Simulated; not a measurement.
A run for the program: R-PBE/def2-TZVPPD on C2H4 (SMILES C=C). Files ending in .json are basis or fitting sets from the Basis Set Exchange.

Input:
```yaml
crystal:
  periodic: [false, false, false]
  atoms:
    - {symbol: C, position_ang: [-0.30346475, 0.63998212, -0.06601888]}
    - {symbol: C, position_ang: [0.10920536, -0.61537879, 0.03457647]}
    - {symbol: H, position_ang: [-1.34818959, 0.88666125, -0.21210950]}
    - {symbol: H, position_ang: [0.38531656, 1.47332030, -0.00289293]}
    - {symbol: H, position_ang: [1.15309053, -0.86200671, 0.18418310]}
    - {symbol: H, position_ang: [-0.58039115, -1.44876279, -0.02491021]}
basis:
  gaussian:
    orbitals: def2-TZVPPD.json
hamiltonian:
  xc: {name: PBE}
scf: {lower_state_search: off}
```

The head of its log:

```
WARN dft: RAYON_NUM_THREADS=1 ignored (pool sized by the plan → 1); use --threads N
Functional definition: PBE
these checks for a lower state are left out or cut short: stability, starts, cluster_reference, orbital_swaps, neighbouring_geometries, increment
integrals: 0.03 GiB planned
584 factors; their error is unknown
mean field: 0.36 GiB planned
mean field evaluation 1: about -2128.1994 eV, gradient 5.7e1 eV
mean field evaluation 2: about -2117.4597 eV, gradient 8.2e1 eV
```

**Question.** What total energy does the run end on?

**Answer.** -78.5018 hartree.
